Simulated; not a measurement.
A nudged elastic band was laid between two geometries of BH₇OSi (10 atoms, charge 0, multiplicity 1).

Computed with an electronic-structure code, RKS PBE0-D4/def2-SVP.

```json
{
 "movable images": "5",
 "climbing image": "yes",
 "spring": "5.0 eV/Å²",
 "optimiser": "quadratic models (default)",
 "start path": "through a guess of the saddle point",
 "force threshold": "0.03 eV/Å",
 "iteration limit": "60",
 "end points": "relaxed"
}
```

First end point:

```xyz
10
Properties=species:S:1:pos:R:3
B -0.136 -0.115 0.165
H -0.527 0.235 1.268
H 0.788 0.522 -0.303
H -1.053 -0.324 -0.630
O 0.422 -1.648 0.370
Si -0.745 -2.796 -0.175
H -0.191 -4.104 0.282
H -2.058 -2.542 0.468
H -0.773 -2.717 -1.652
H 0.919 -1.792 1.183
```

Last end point:

```xyz
10
Properties=species:S:1:pos:R:3
B 0.527 -0.480 -0.729
H -1.209 0.017 2.417
H 1.512 0.197 -0.533
H -0.400 -0.080 -1.408
O 0.482 -1.707 -0.174
Si -0.671 -2.933 -0.205
H -0.046 -4.132 -0.828
H -1.057 -3.229 1.202
H -1.862 -2.496 -0.993
H -0.630 -0.440 2.226
```

**Question.** Which bonds break or form, and what moves?

**Answer.** Bonds broken: B1–H2, O5–H10. Bonds formed: H2–H10. BH7OSi becomes BH5OSi + H2.

**Question.** What energy profile does the band end with?

**Answer.** The forces met the threshold. The highest image is number 3 of 0 to 6, 83.0 kJ/mol above the first end and 134.5 kJ/mol above the last; the last end lies 51.5 kJ/mol below the first. Neighbouring images differ by up to 1.3 eV, so the band resolves the path poorly. A vibrational analysis at the climbing image gives one clearly imaginary mode, 1311i cm⁻¹: a first-order saddle point. The orbitals stay closed-shell, which can raise the energy where a bond breaks towards radicals; this wasn't checked here.

```tsv
image	path coordinate (Å)	energy (kJ/mol)	B1–H2 (Å)	O5–H10 (Å)	H2–H10 (Å)
0	0.00	0.0	1.22	0.96	2.49
1	0.61	1.9	1.22	0.96	2.31
2	1.22	21.8	1.23	0.97	1.75
3	1.83	83.0	1.34	1.24	1.04
4	3.35	-46.1	2.53	2.66	0.76
5	4.87	-49.7	3.17	3.01	0.76
6	6.38	-51.5	3.63	2.93	0.76
```

**Question.** What is the geometry of the highest image?

**Answer.** 
```xyz
10
Properties=species:S:1:pos:R:3:forces:R:3
B 0.011 -0.208 0.087 0.00 0.00 0.00
H 0.030 0.042 1.400 0.00 0.00 0.00
H 0.925 0.416 -0.396 0.00 0.00 0.00
H -1.128 -0.010 -0.277 0.00 0.00 0.00
O 0.348 -1.738 0.279 -0.01 0.00 0.00
Si -0.717 -2.944 -0.233 0.01 0.00 0.00
H -0.080 -4.253 0.077 0.00 0.00 0.00
H -2.015 -2.823 0.493 0.00 0.00 0.00
H -0.932 -2.788 -1.698 0.00 0.00 0.00
H 0.204 -0.975 1.246 0.00 0.00 0.00
```

The band took 36 iterations and roughly 8 core-minutes.

The run took 4 min on 2 threads of Arm Neoverse V1, with other jobs on the host, peak memory 0.15 GiB.
